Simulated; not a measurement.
One start relaxed at several levels (unnamed code in 6-31G; correlated levels with the program's default frozen cores; the program runs unrestricted): silicon monoxide, multiplicity 3.

```xyz
2

Si     0.7637    -0.0055     0.0052
O     -0.7637     0.0055    -0.0052
```
Charge 0, spin multiplicity 3.

FCI started from a stationary point reached with frozen-core CCSD(T)/6-31G. Bonds are judged by distance (1.2 times the sum of covalent radii, 1.32 for bridging hydrogen, 1.5 where pieces are held stiffly; atoms across a flat four-ring of two O, N, S or halogen bridges, and doubly bridged s-block atoms, are not joined).

The multiplicity alone is fixed; the levels may sit in different spatial states.

```json
[
 {"level": "HF", "first stationary point": "minimum", "lowering from it (kcal/mol)": "0.0", "final structure": "same bonds", "point group": "C∞v", "O–Si bonds (Å)": "1.818", "lowest mode (cm⁻¹)": "746", "rough cost (core-s, shared machine)": "6"},
 {"level": "r2SCAN", "first stationary point": "minimum", "lowering from it (kcal/mol)": "0.0", "final structure": "same bonds", "point group": "C∞v", "O–Si bonds (Å)": "1.848", "lowest mode (cm⁻¹)": "688", "rough cost (core-s, shared machine)": "30"},
 {"level": "MP2", "first stationary point": "minimum", "lowering from it (kcal/mol)": "0.0", "final structure": "same bonds", "point group": "C∞v", "O–Si bonds (Å)": "1.847", "lowest mode (cm⁻¹)": "712", "rough cost (core-s, shared machine)": "9"},
 {"level": "CCSD(T)", "first stationary point": "minimum", "lowering from it (kcal/mol)": "0.0", "final structure": "same bonds", "point group": "C∞v", "O–Si bonds (Å)": "1.856", "lowest mode (cm⁻¹)": "684", "rough cost (core-s, shared machine)": "20"},
 {"level": "FCI", "first stationary point": "minimum", "lowering from it (kcal/mol)": "0.0", "final structure": "same bonds", "point group": "C∞v", "O–Si bonds (Å)": "?", "lowest mode (cm⁻¹)": "?", "rough cost (core-s, shared machine)": "1000 (from a pre-relaxed start)"}
]
```

Problem. Estimate the withheld FCI entries.

Solution. 
- FCI, O–Si bonds (Å): 1.857
- FCI, lowest mode (cm⁻¹): 680

HF: At this level the state lies 34.2 kcal/mol above the end found at multiplicity 1.
HF: At the end point <S²> = 2.02.
r2SCAN: At this level the state lies 77.6 kcal/mol above the end found at multiplicity 1.
r2SCAN: At the end point <S²> = 2.01.
MP2: At this level the state lies 92.2 kcal/mol above the end found at multiplicity 1.
MP2, CCSD(T): At the end point <S²> of the reference = 2.02.
CCSD(T): At this level the state lies 78.4 kcal/mol above the end found at multiplicity 1.
FCI: At this level the state lies 74.5 kcal/mol above the end found at multiplicity 1.
FCI: Full CI is exact only within this basis and frozen core, and gives the lowest state of the symmetry of its starting determinant.
